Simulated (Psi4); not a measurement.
# NO2F (nitryl fluoride) at B3LYP/def2-SVP (sweep point 8), part 2 of 2

Psi4 1.11. The steps go on from the part before.

### Step 3. The triplet, same level

Input file run.py:

```python
import psi4

psi4.set_memory(1600000000)
psi4.set_num_threads(1)
psi4.set_output_file('run.log', False)

m = psi4.geometry("""
0 3
O      0.35666691     0.88051789     2.10829185
N      0.20732185    -0.18564669     0.23058438
O      0.89860257    -2.01098985    -0.70492454
F     -1.46259133     1.31611866    -1.63395169
units bohr
symmetry c1
""")

psi4.set_options({
    'basis': 'def2-SVP',
    'reference': 'uks',
    'puream': True,
    'scf_type': 'pk',
    'dft_radial_points': 250,
    'dft_spherical_points': 1202,
    'maxiter': 150,
})

E = psi4.energy("b3lyp")
print(f'total energy {E:.8f} hartree = {E * 27.211386:.5f} eV')
for k, v in sorted(psi4.core.scalar_variables().items()):
    print(f'{k:45s} {v:18.10f}')
```

Started as:

```bash
$ python run.py
```

run.log:

```text
INFO     [psi4.driver.driver:534] Return energy(): -304.4613040145169

    h
    h
    h

    -----------------------------------------------------------------------

    Memory:     1.5 GiB
    Threads:    1
                ecpint, einsums, f̶o̶r̶t̶e̶, gauxc, gcp, g̶d̶m̶a̶, geometric, g̶p̶u̶_̶d̶f̶c̶c̶,
                i̶n̶t̶e̶g̶r̶a̶t̶o̶r̶x̶x̶, i̶p̶i̶, libefp, m̶d̶i̶, m̶p̶2̶d̶, m̶r̶c̶c̶, ooo,
                o̶p̶e̶n̶f̶e̶r̶m̶i̶o̶n̶p̶s̶i̶4̶, pcmsolver, p̶s̶i̶4̶f̶o̶c̶k̶c̶i̶, p̶s̶i̶x̶a̶s̶,
                p̶y̶e̶i̶n̶s̶u̶m̶s̶, r̶e̶s̶p̶, s̶i̶m̶i̶n̶t̶, s̶n̶s̶m̶p̶2̶,
                v̶2̶r̶d̶m̶_̶c̶a̶s̶s̶c̶f̶

   => Loading Basis Set <=

    Name: DEF2-SVP
    Role: ORBITAL
    Keyword: BASIS

         ---------------------------------------------------------
                                   SCF
                              UKS Reference
                        1 Threads,   1525 MiB Core
         ---------------------------------------------------------

  ==> Geometry <==

    Molecular point group: c1
    Full point group: C1

    Geometry (in Bohr), charge = 0, multiplicity = 3:

       Center              X                  Y                   Z               Mass
    ------------   -----------------  -----------------  -----------------  -----------------
         O            0.430612621357     0.814005515762     2.190869702501    15.994914619570
         N            0.281267561357    -0.252159064238     0.313162232501    14.003074004430
         O            0.972548281357    -2.077502224238    -0.622346687499    15.994914619570
         F           -1.388645618643     1.249606285762    -1.551373837499    18.998403162730

  Running in c1 symmetry.

  Rotational constants: A =      0.45431  B =      0.36800  C =      0.20331 [cm^-1]
  Rotational constants: A =  13619.92238  B =  11032.31638  C =   6095.15863 [MHz]
  Nuclear repulsion =  123.467880134202574

  Charge       = 0
  Multiplicity = 3
  Electrons    = 32
  Nalpha       = 17
  Nbeta        = 15

  ==> Algorithm <==

  SCF Algorithm Type is PK.
  DIIS enabled.
  MOM disabled.
  Fractional occupation disabled.
  Guess Type is SAD.
  Energy threshold   = 1.00e-06
  Density threshold  = 1.00e-06
  Integral threshold = 1.00e-12

  ==> Primary Basis <==

  Basis Set: DEF2-SVP
    Blend: DEF2-SVP
    Number of shells: 24
    Number of basis functions: 56
    Number of Cartesian functions: 60
    Spherical Harmonics?: true
    Max angular momentum: 2

  ==> DFT Potential <==

   => LibXC <=

    Version 7.1.2

   => Composite Functional: B3LYP <=

    B3LYP Hyb-GGA Exchange-Correlation Functional

    Deriv               =              1
    GGA                 =           TRUE
    Meta                =          FALSE

    Exchange Hybrid     =           TRUE
    MP2 Hybrid          =          FALSE

   => Exchange Functionals <=

    0.0800   Slater exchange
    0.7200         Becke 88

   => Exact (HF) Exchange <=

    0.2000               HF

   => Correlation Functionals <=

    0.1900   Vosko, Wilk & Nusair (VWN5_RPA)
    0.8100   Lee, Yang & Parr

   => LibXC Density Thresholds  <==

    XC_HYB_GGA_XC_B3LYP:  1.00E-15

   => Molecular Quadrature <=

    Radial Scheme          =       TREUTLER
    Pruning Scheme         =           NONE
    Nuclear Scheme         =       TREUTLER

    Blocking Scheme        =         OCTREE
    BS radius alpha        =              1
    Pruning alpha          =              1
    Radial Points          =            250
    Spherical Points       =           1202
    Total Points           =        1112564
    Total Blocks           =           7274
    Max Points             =            256
    Max Functions          =             55
    Weights Tolerance      =       1.00E-15

  ==> Integral Setup <==

  Using in-core PK algorithm.
   Calculation information:
      Number of atoms:                   4
      Number of AO shells:              24
      Number of primitives:             48
      Number of atomic orbitals:        60
      Number of basis functions:        56

      Integral cutoff                 1.00e-12
      Number of threads:                 1

  Performing in-core PK
  Using 2548812 doubles for integral storage.
  We computed 43738 shell quartets total.
  Whereas there are 45150 unique shell quartets.

  ==> DiskJK: Disk-Based J/K Matrices <==

    J tasked:                  Yes
    K tasked:                  Yes
    wK tasked:                  No
    Memory [MiB]:               75
    Schwarz Cutoff:          1E-12

  Cached 50.0% of DFT collocation blocks in 0.772 [GiB].

  Minimum eigenvalue in the overlap matrix is 3.9776980631E-03.
  Reciprocal condition number of the overlap matrix is 1.0377691985E-03.
    Using symmetric orthogonalization.

  ==> Pre-Iterations <==

  SCF Guess: Superposition of Atomic Densities via on-the-fly atomic UHF (no occupation information).

   -------------------------
    Irrep   Nso     Nmo
   -------------------------
     A         56      56
   -------------------------
    Total      56      56
   -------------------------

  ==> Iterations <==

                        Total Energy        Delta E     RMS |[F,P]|

   @UKS iter SAD:  -304.57467566637405   -3.04575e+02   0.00000e+00
   @UKS iter   1:  -304.38222682485826    1.92449e-01   8.25433e-03 DIIS/ADIIS
   @UKS iter   2:  -304.24406912985143    1.38158e-01   1.38198e-02 DIIS/ADIIS
   @UKS iter   3:  -304.43102966196938   -1.86961e-01   4.97287e-03 DIIS/ADIIS
   @UKS iter   4:  -304.45336248777892   -2.23328e-02   2.49762e-03 DIIS/ADIIS
   @UKS iter   5:  -304.46082212456685   -7.45964e-03   3.86466e-04 DIIS/ADIIS
   @UKS iter   6:  -304.46113092060511   -3.08796e-04   2.52656e-04 DIIS/ADIIS
   @UKS iter   7:  -304.46126423283704   -1.33312e-04   1.17806e-04 DIIS/ADIIS
   @UKS iter   8:  -304.46130263971497   -3.84069e-05   2.59744e-05 DIIS
   @UKS iter   9:  -304.46130295323900   -3.13524e-07   2.68808e-05 DIIS
   @UKS iter  10:  -304.46130397423315   -1.02099e-06   3.19095e-06 DIIS
   @UKS iter  11:  -304.46130400045718   -2.62240e-08   1.11349e-06 DIIS
   @UKS iter  12:  -304.46130401451688   -1.40597e-08   5.89937e-07 DIIS
  Energy and wave function converged.

  ==> Post-Iterations <==

   Electrons on quadrature grid:
      Nalpha   =   16.9999999953 ; deviation = -4.669e-09
      Nbeta    =   14.9999999957 ; deviation = -4.308e-09
      Ntotal   =   31.9999999910 ; deviation = -8.977e-09

   @Spin Contamination Metric:   2.080485268E-02
   @S^2 Expected:                2.000000000E+00
   @S^2 Observed:                2.020804853E+00
   @S   Expected:                1.000000000E+00
   @S   Observed:                1.000000000E+00

    Orbital Energies [Eh]
    ---------------------

    Alpha Occupied:

       1A    -24.716121     2A    -19.276691     3A    -19.276634
       4A    -14.575856     5A     -1.358852     6A     -1.208670
       7A     -1.160409     8A     -0.696447     9A     -0.650621
      10A     -0.647730    11A     -0.605449    12A     -0.476886
      13A     -0.441491    14A     -0.426683    15A     -0.424021
      16A     -0.414260    17A     -0.183033

    Alpha Virtual:

      18A     -0.047695    19A      0.213385    20A      0.487712
      21A      0.495325    22A      0.629014    23A      0.692810
      24A      0.712904    25A      0.810939    26A      0.848423
      27A      0.880004    28A      0.940673    29A      0.941060
      30A      0.956670    31A      1.158151    32A      1.175168
      33A      1.215189    34A      1.268526    35A      1.406766
      36A      1.563802    37A      1.720361    38A      1.837424
      39A      2.091756    40A      2.160200    41A      2.394691
      42A      2.472736    43A      2.482562    44A      2.538372
      45A      2.646079    46A      2.920620    47A      3.044185
      48A      3.056471    49A      3.056653    50A      3.141901
      51A      3.279030    52A      3.452356    53A      3.478539
      54A      3.504748    55A      3.618883    56A      3.927737

    Beta Occupied:

       1A    -24.711598     2A    -19.255954     3A    -19.255906
       4A    -14.561106     5A     -1.324256     6A     -1.169721
       7A     -1.146962     8A     -0.660019     9A     -0.600954
      10A     -0.585514    11A     -0.573145    12A     -0.417082
      13A     -0.414019    14A     -0.382230    15A     -0.376389

    Beta Virtual:

      16A     -0.275023    17A     -0.024747    18A     -0.014052
      19A      0.250192    20A      0.514050    21A      0.514695
      22A      0.667618    23A      0.708761    24A      0.736827
      25A      0.825309    26A      0.868751    27A      0.911218
      28A      0.969692    29A      0.976851    30A      0.989227
      31A      1.165814    32A      1.184972    33A      1.230360
      34A      1.287735    35A      1.426304    36A      1.576092
      37A      1.751836    38A      1.878345    39A      2.112150
      40A      2.183919    41A      2.430594    42A      2.533794
      43A      2.544075    44A      2.590918    45A      2.712188
      46A      2.955878    47A      3.061242    48A      3.074026
      49A      3.075376    50A      3.146154    51A      3.312637
      52A      3.491587    53A      3.500366    54A      3.517815
      55A      3.645420    56A      3.945947

    Final Occupation by Irrep:
              A
    DOCC [    15 ]
    SOCC [     2 ]
    NA   [    17 ]
    NB   [    15 ]

  @UKS Final Energy:  -304.46130401451688

   => Energetics <=

    Nuclear Repulsion Energy =            123.4678801342025736
    One-Electron Energy =                -663.8680610205331050
    Two-Electron Energy =                 263.8305479287207618
    DFT Exchange-Correlation Energy =     -27.8916710569071142
    Empirical Dispersion Energy =           0.0000000000000000
    VV10 Nonlocal Energy =                  0.0000000000000000
    Total Energy =                       -304.4613040145168839

  UHF NO Occupations:
  HONO-2 :   15  A 1.9918467
  HONO-1 :   16  A 1.0000000
  HONO-0 :   17  A 1.0000000
  LUNO+0 :   18  A 0.0081533
  LUNO+1 :   19  A 0.0006065
  LUNO+2 :   20  A 0.0005357
  LUNO+3 :   21  A 0.0003828

Computation Completed

Properties will be evaluated at   0.000000,   0.000000,   0.000000 [a0]

Properties computed using the SCF density matrix

 Multipole Moments:

 ------------------------------------------------------------------------------------
     Multipole            Electronic (a.u.)      Nuclear  (a.u.)        Total (a.u.)
 ------------------------------------------------------------------------------------

 L = 1.  Multiply by 2.5417464519 to convert [e a0] to [Debye]
 Dipole X            :         -0.5072217            0.6963496            0.1891279
 Dipole Y            :          0.4560745           -0.6266305           -0.1705560
 Dipole Z            :         -0.5659651            0.7779552            0.2119901
 Magnitude           :                                                    0.3313586

 ------------------------------------------------------------------------------------

	total time  =         78 seconds =       1.30 minutes
```

On the terminal:

```text
total energy -304.46130401 hartree = -8284.81407 eV
CURRENT ENERGY                                   -304.4613040145
CURRENT REFERENCE ENERGY                         -304.4613040145
DD SOLVATION ENERGY                                 0.0000000000
DFT FUNCTIONAL TOTAL ENERGY                      -304.4613040145
DFT TOTAL ENERGY                                 -304.4613040145
DFT VV10 ENERGY                                     0.0000000000
DFT XC ENERGY                                     -27.8916710569
GRID ELECTRONS ALPHA                               16.9999999953
GRID ELECTRONS BETA                                14.9999999957
GRID ELECTRONS TOTAL                               31.9999999910
NUCLEAR REPULSION ENERGY                          123.4678801342
ONE-ELECTRON ENERGY                              -663.8680610205
PCM POLARIZATION ENERGY                             0.0000000000
PE ENERGY                                           0.0000000000
SCF ITERATION ENERGY                             -304.4613040145
SCF ITERATIONS                                     12.0000000000
SCF TOTAL ENERGY                                 -304.4613040145
TWO-ELECTRON ENERGY                               263.8305479287
XC GRID RADIAL POINTS                             250.0000000000
XC GRID SPHERICAL POINTS                         1202.0000000000
XC GRID TOTAL POINTS                          1112564.0000000000
```

It took 80 s on 1 thread of Intel Xeon Platinum 8259CL at 2.50GHz (Skylake/Cascade Lake), shared host; peak memory 1.1 GiB.

### Step 4. Outcome

The summary covers parts 1 to 2.

Level: B3LYP/def2-SVP (sweep point 8).

| quantity | value |
| --- | --- |
| singlet: total energy | -304.64640 Eh |
| singlet: dipole moment | 1.13 D |
| singlet: HOMO energy | -10.01 eV |
| singlet: LUMO energy | -2.55 eV |
| singlet: HOMO–LUMO gap | 7.46 eV |
| triplet: total energy | -304.46130 Eh |
| triplet: dipole moment | 0.84 D |
| triplet: HOMO energy (highest over α and β) | -4.98 eV |
| triplet: ⟨S²⟩ | 2.021 |
| vertical energy of the triplet above the singlet | 5.037 eV |

At this shape the triplet lies 5.04 eV (486 kJ/mol) above the singlet.
